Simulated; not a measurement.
Family: fullerene cages with the fewest fused pentagons. Gas-phase values, no solvent. Each species was relaxed from one start; no search for lower structures was made at this level. Strings in code marks are SMILES.

The numbers are results of PBE-D3(BJ)/def2-SVP // GFN2-xTB, not measurements.

| species | dipole moment (D) | HOMO (eV) | LUMO (eV) |
|---|---|---|---|
| C20 fullerene with 30 fused pentagon pairs (ring spiral 1 2 3 4 5 6 7 8 9 10 11 12) `C12=C3C4=C5C6=C3C3=C1C1=C7C2=C4C2=C7C4=C1C3=C6C4=C52` | 0.00 | ? | ? |
| C32 fullerene with 15 fused pentagon pairs (ring spiral 1 2 3 5 7 9 10 12 14 16 17 18) `c12c3c4c5c1c1c6c2c2c3c3c7c8c9c%10c%11c%12c%13c%10c%10c9c3c4c%10c5c%13c1c%12c6c(c%118)c27` | 0.00 | -5.88 | -4.50 |
| C40 fullerene with 10 fused pentagon pairs (ring spiral 1 2 4 7 9 11 13 15 17 19 20 22) | 0.00 | -5.42 | -4.59 |
| C44 fullerene with 8 fused pentagon pairs (ring spiral 1 2 4 7 9 12 13 16 18 21 23 24) | 0.00 | ? | -4.85 |

Q: What belongs in the gaps?

A: 
- C20 fullerene with 30 fused pentagon pairs (ring spiral 1 2 3 4 5 6 7 8 9 10 11 12) `C12=C3C4=C5C6=C3C3=C1C1=C7C2=C4C2=C7C4=C1C3=C6C4=C52`, HOMO (eV): -4.57
- C20 fullerene with 30 fused pentagon pairs (ring spiral 1 2 3 4 5 6 7 8 9 10 11 12) `C12=C3C4=C5C6=C3C3=C1C1=C7C2=C4C2=C7C4=C1C3=C6C4=C52`, LUMO (eV): -4.04
- C44 fullerene with 8 fused pentagon pairs (ring spiral 1 2 4 7 9 12 13 16 18 21 23 24), HOMO (eV): -5.61
